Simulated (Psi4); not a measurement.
# [CF3]− (SMILES F[C-](F)F) at 3 levels

Aim: a comparison of 3 runs (HF/3-21G, CAM-B3LYP/STO-3G, ULCCD/6-31G*) of [CF3]−. 

The calculation is run with Psi4 1.11.

2 further runs of the same task are left out: 1 that didn't finish, 1 set aside as unsound or not needed.

## 1. The system as given

The species is [CF3]− (4 atoms), meant as a singlet with charge -1. As SMILES, `F[C-](F)F`. The coordinates come from a PBE0-D4/def2-TZVPD relaxation.

Bond lengths: F1–C2 1.420 Å, C2–F3 1.420 Å, C2–F4 1.420 Å. Angles: F1–C2–F3 100.0°, F1–C2–F4 100.0°, F3–C2–F4 100.0°.

## 2. Energy and gradient at HF/3-21G (run 1)

File run.py:

```python
import psi4

psi4.set_memory('1600 MB')
psi4.set_num_threads(1)
psi4.core.set_output_file('cf3.out', False)

mol = psi4.geometry("""
-1 1
F     -2.30943430     0.07332137     0.62720010
C     -0.12604473    -0.18991748    -0.90990313
F      1.26649445    -1.95473270     0.55501256
F      1.16917355     2.07132881    -0.27249851
units bohr
symmetry c1
""")

psi4.set_options({
    'basis': '3-21G',
    'reference': 'rhf',
    'puream': True,
    'e_convergence': 1e-09,
    'd_convergence': 1e-08,
    'scf_type': 'pk',
})

e, wfn = psi4.gradient('hf', return_wfn=True)
psi4.oeprop(wfn, 'MULLIKEN_CHARGES', 'DIPOLE', 'WIBERG_LOWDIN_INDICES')
print('gradient / Eh bohr^-1')
print(e.np.round(6))
print(f'energy = {wfn.energy():.10f} Eh')
```

The run is started by

```
$ python run.py
```

cf3.out:

```text
[...]
  Running in c1 symmetry.
[...]
  Nuclear repulsion =  119.483227601080898
[...]
  Multiplicity = 1
[...]
  Nalpha       = 17
  Nbeta        = 17
[...]
    Number of basis functions: 36
[...]
   @RHF iter   1:  -334.25963122825300   -1.10460e+00   1.13771e-02 ADIIS/DIIS
[...]
   @RHF iter  10:  -334.31529463392002   -1.70530e-12   8.29948e-09 DIIS
[...]
  @RHF Final Energy:  -334.31529463392002
   => Energetics <=
    Nuclear Repulsion Energy =            119.4832276010808982
    One-Electron Energy =                -715.0403742978899118
    Two-Electron Energy =                 261.2418520628889951
    Total Energy =                       -334.3152946339200184
[...]
  -Total Gradient:
     Atom            X                  Y                   Z
    ------   -----------------  -----------------  -----------------
       1        0.008909150863    -0.001548749231    -0.008628921884
       2        0.003054899600     0.004639220649     0.021795320755
       3       -0.006151363554     0.006973323624    -0.008311838220
       4       -0.005812686909    -0.010063795041    -0.004854560651
[...]
 Multipole Moments:
 ------------------------------------------------------------------------------------
     Multipole            Electronic (a.u.)      Nuclear  (a.u.)        Total (a.u.)
 ------------------------------------------------------------------------------------
 L = 1.  Multiply by 2.5417464519 to convert [e a0] to [Debye]
 Dipole X            :          0.0926312           -0.0437911            0.0488401
 Dipole Y            :          0.1397224           -0.0659573            0.0737651
 Dipole Z            :          0.6671846           -0.3159882            0.3511964
 Magnitude           :                                                    0.3621678
[...]
  Mulliken Charges: (a.u.)
   Center  Symbol    Alpha    Beta     Spin     Total
       1     F     4.76757  4.76757  0.00000 -0.53514
       2     C     2.69731  2.69731  0.00000  0.60538
       3     F     4.76757  4.76757  0.00000 -0.53514
       4     F     4.76755  4.76755  0.00000 -0.53510
   Total alpha = 17.00000, Total beta = 17.00000, Total charge = -1.00000
  Wiberg Bond Indices using Orthogonal Lowdin Orbitals:
[...]
```

Standard output:

```text
gradient / Eh bohr^-1
[[ 0.008909 -0.001549 -0.008629]
 [ 0.003055  0.004639  0.021795]
 [-0.006151  0.006973 -0.008312]
 [-0.005813 -0.010064 -0.004855]]
energy = -334.3152946339 Eh
```

It took 1.7 s on 1 thread of AMD EPYC 7B13 (Zen 3), shared host; peak memory 0.18 GiB.

## 3. Energy and forces at CAM-B3LYP/STO-3G (run 2)

File cf3.json:

```json
{
  "schema_name": "qcschema_input",
  "schema_version": 1,
  "molecule": {
    "schema_name": "qcschema_molecule",
    "schema_version": 2,
    "symbols": ["F", "C", "F", "F"],
    "geometry": [-2.3094343, 0.07332137, 0.6272001, -0.12604473, -0.18991748, -0.90990313, 1.26649445, -1.9547327, 0.55501256, 1.16917355, 2.07132881, -0.27249851],
    "molecular_charge": -1,
    "molecular_multiplicity": 1,
    "fix_symmetry": "c1",
    "fix_com": true,
    "fix_orientation": true
  },
  "driver": "gradient",
  "model": {
    "method": "cam-b3lyp",
    "basis": "STO-3G"
  },
  "keywords": {
    "puream": true,
    "e_convergence": 1e-09,
    "d_convergence": 1e-08,
    "scf_type": "pk",
    "dft_radial_points": 99,
    "dft_spherical_points": 590,
    "scf_properties": ["MULLIKEN_CHARGES", "WIBERG_LOWDIN_INDICES", "DIPOLE"]
  }
}
```

The run is started by

```
$ psi4 --qcschema cf3.json -n 1 --memory 1600MB
```

stdout:

```text
[...]
  Running in c1 symmetry.
[...]
  Nuclear repulsion =  119.483227601080898
[...]
  Multiplicity = 1
[...]
  Nalpha       = 17
  Nbeta        = 17
[...]
    Number of basis functions: 20
[...]
   @RKS iter   1:  -332.43619843101294   -1.24063e+00   1.13591e-02 DIIS/ADIIS
[...]
   @RKS iter   9:  -332.47273440179481    0.00000e+00   7.75356e-10 DIIS
[...]
  @RKS Final Energy:  -332.47273440179481
   => Energetics <=
    Nuclear Repulsion Energy =            119.4832276010808982
    One-Electron Energy =                -717.0714524702622157
    Two-Electron Energy =                 293.0621622503543335
    DFT Exchange-Correlation Energy =     -27.9466717829678295
    Empirical Dispersion Energy =           0.0000000000000000
    VV10 Nonlocal Energy =                  0.0000000000000000
    Total Energy =                       -332.4727344017948099
[...]
 Multipole Moments:
 ------------------------------------------------------------------------------------
     Multipole            Electronic (a.u.)      Nuclear  (a.u.)        Total (a.u.)
 ------------------------------------------------------------------------------------
 L = 1.  Multiply by 2.5417464519 to convert [e a0] to [Debye]
 Dipole X            :         -0.3068878            0.3798349            0.0729472
 Dipole Y            :         -0.4596473            0.5697524            0.1101051
 Dipole Z            :         -2.2022322            2.7280086            0.5257764
 Magnitude           :                                                    0.5421118
[...]
  Mulliken Charges: (a.u.)
   Center  Symbol    Alpha    Beta     Spin     Total
       1     F     4.63853  4.63853  0.00000 -0.27705
       2     C     3.08444  3.08444  0.00000 -0.16889
       3     F     4.63854  4.63854  0.00000 -0.27707
       4     F     4.63849  4.63849  0.00000 -0.27699
   Total alpha = 17.00000, Total beta = 17.00000, Total charge = -1.00000
  Wiberg Bond Indices using Orthogonal Lowdin Orbitals:
[...]
  -Total Gradient:
     Atom            X                  Y                   Z
    ------   -----------------  -----------------  -----------------
       1        0.028890685227    -0.004267200507    -0.024216618076
       2        0.008304683186     0.012566841780     0.059571142567
       3       -0.019200927036     0.022960832570    -0.023213618074
       4       -0.017999482807    -0.031281348235    -0.012142816430
[...]
```

The result, in JSON:

```text
{
 "driver": "gradient",
 "model": {
  "method": "cam-b3lyp",
  "basis": "STO-3G"
 },
 "success": true,
 "return_result": [0.028890685227474094, -0.004267200506689838, -0.024216618075803553, 0.008304683186088999, 0.012566841780343556, 0.0595711425665415, -0.019200927036149423, 0.022960832570367268, -0.02321361807434863, -0.01799948280747768, -0.03128134823451431, -0.012142816430047165],
 "properties": {
  "calcinfo_nbasis": 20,
  "calcinfo_nmo": 20,
  "calcinfo_nalpha": 17,
  "calcinfo_nbeta": 17,
  "calcinfo_natom": 4,
  "nuclear_repulsion_energy": 119.4832276010809,
  "return_energy": -332.4727344017948,
  "return_gradient": [0.028890685227474094, -0.004267200506689838, -0.024216618075803553, 0.008304683186088999, 0.012566841780343556, 0.0595711425665415, -0.019200927036149423, 0.022960832570367268, -0.02321361807434863, -0.01799948280747768, -0.03128134823451431, -0.012142816430047165],
  "scf_one_electron_energy": -717.0714524702622,
  "scf_two_electron_energy": 293.06216225035433,
  "scf_xc_energy": -27.94667178296783,
  "scf_dipole_moment": [0.07294715498950577, 0.11010511746339358, 0.5257763673152382],
  "scf_total_energy": -332.4727344017948,
  "scf_total_gradient": [0.028890685227474094, -0.004267200506689838, -0.024216618075803553, 0.008304683186088999, 0.012566841780343556, 0.0595711425665415, -0.019200927036149423, 0.022960832570367268, -0.02321361807434863, -0.01799948280747768, -0.03128134823451431, -0.012142816430047165],
  "scf_iterations": 9
 }
}
```

Run time: 5.1 s. Hardware: 1 thread of AMD EPYC 7B13 (Zen 3), shared host; peak memory 0.32 GiB.

## 4. A single-point energy at ULCCD/6-31G(d) (sfX2C, density fitting, density fitting for correlation, Cartesian functions) (run 3)

File cf3.sdf:

```

     RDKit          3D

  4  3  0  0  0  0  0  0  0  0999 V2000
   -1.2221    0.0388    0.3319 F   0  0  0  0  0  0  0  0  0  0  0  0
   -0.0667   -0.1005   -0.4815 C   0  0  0  0  0  0  0  0  0  0  0  0
    0.6702   -1.0344    0.2937 F   0  0  0  0  0  0  0  0  0  0  0  0
    0.6187    1.0961   -0.1442 F   0  0  0  0  0  0  0  0  0  0  0  0
  2  1  1  0
  3  2  1  0
  4  2  1  0
M  CHG  1   2  -1
M  END
$$$$
```

File run.py:

```python
import numpy as np
from ase.calculators.psi4 import Psi4
from ase.io import read

mol = read('cf3.sdf')
calc = Psi4(atoms=mol, method='lccd', basis='6-31G*', memory='1600MB', num_threads=1, charge=-1, multiplicity=1, label='cf3', reference='uhf')
calc.psi4.set_options({'freeze_core': True, 'cc_type': 'df', 'relativistic': 'x2c'})
mol.calc = calc

print(f'energy: {mol.get_potential_energy():.6f} eV')
```

The run is started by

```
$ python run.py
```

cf3.dat:

```text
[...]
  Running in c1 symmetry.
[...]
  Nuclear repulsion =  119.483227598376715
[...]
  Multiplicity = 1
[...]
  Nalpha       = 17
  Nbeta        = 17
[...]
    Number of basis functions: 60
[...]
    WARNING: The X2C and Dirac Hamiltonians have substatially different eigenvalues!
             This is probably caused by the recontraction of the basis set.
[...]
   @DF-UHF iter   1:  -336.30699063815473   -1.07965e+00   7.35610e-03 ADIIS/DIIS
[...]
   @DF-UHF iter  11:  -336.37282618739994   -1.53477e-12   4.77969e-09 DIIS
[...]
   @S^2 Observed:                8.526512829E-14
[...]
    Orbital Energies [Eh]
    ---------------------
    Alpha Occupied:
       1A    -26.050558     2A    -26.050486     3A    -26.050467
       4A    -11.130077     5A     -1.382601     6A     -1.300208
       7A     -1.300135     8A     -0.632125     9A     -0.473626
      10A     -0.473623    11A     -0.455087    12A     -0.391354
      13A     -0.391325    14A     -0.340017    15A     -0.339986
      16A     -0.333693    17A     -0.105147
    Alpha Virtual:
      18A      0.604804    19A      0.604849    20A      0.728432
      21A      0.994824    22A      1.018625    23A      1.018675
      24A      1.048999    25A      1.577046    26A      1.577054
[...]
  @DF-UHF Final Energy:  -336.37282618739994
   => Energetics <=
    Nuclear Repulsion Energy =            119.4832275983767147
    One-Electron Energy =                -717.3110830942227949
    Two-Electron Energy =                 261.4550293084461146
    Total Energy =                       -336.3728261873999372
  UHF NO Occupations:
  HONO-2 :   15  A 2.0000000
  HONO-1 :   16  A 2.0000000
[...]
 Multipole Moments:
 ------------------------------------------------------------------------------------
     Multipole            Electronic (a.u.)      Nuclear  (a.u.)        Total (a.u.)
 ------------------------------------------------------------------------------------
 L = 1.  Multiply by 2.5417464519 to convert [e a0] to [Debye]
 Dipole X            :          0.0980550           -0.0437911            0.0542640
 Dipole Y            :          0.1479371           -0.0659573            0.0819798
 Dipole Z            :          0.7061506           -0.3159882            0.3901624
 Magnitude           :                                                    0.4023580
[...]
	DF-SCS-MP2 Total Energy (a.u.)     :  -336.98737848065372
	DF-SOS-MP2 Total Energy (a.u.)     :  -336.97345290498578
	DF-SCS(N)-MP2 Total Energy (a.u.)  :  -336.69030007837728
[...]
	DF-MP2 Total Energy (a.u.)         :  -337.01522963198983
[...]
```

Standard output:

```text
energy: -9171.040964 eV
```

Run time: 5.7 s. Hardware: 1 thread of AMD EPYC 7B13 (Zen 3), shared host; peak memory 0.22 GiB.

## 5. Overview of the runs

| run | level | integration grid | task | energy (Eh) | HOMO energy (eV) | LUMO energy (eV) | HOMO–LUMO gap (eV) | wall time |
| --- | --- | --- | --- | --- | --- | --- | --- | --- |
| 1 | HF/3-21G | – | gradient | -334.315295 | -2.55 | 17.28 | 19.84 | 1.7 s |
| 2 | CAM-B3LYP/STO-3G | 99 radial × 590 angular | gradient | -332.472734 | 6.46 | 21.06 | 14.61 | 5.1 s |
| 3 | ULCCD/6-31G* (sfX2C, density fitting, density fitting for correlation, Cartesian functions) | – | energy | -337.029542 | -2.86 | 16.46 | 19.32 | 5.7 s |

## 6. Results

```
                                                    quantity          value
                                         run 3: total energy  -337.02954 Eh
                  run 3: HOMO energy (Hartree–Fock orbitals)       -2.86 eV
                  run 3: LUMO energy (Hartree–Fock orbitals)       16.46 eV
run 3: HOMO–LUMO gap (to an unbound level, set by the basis)       19.32 eV
          run 3: correlation energy (4 core orbitals frozen)     -656.7 mEh
```

In words: In run 2 the HOMO lies above zero, so the outermost electron may be held by the basis alone. In run 2 the basis is minimal, so the values are rough. All runs together took 13 s, the longest 5.7 s.
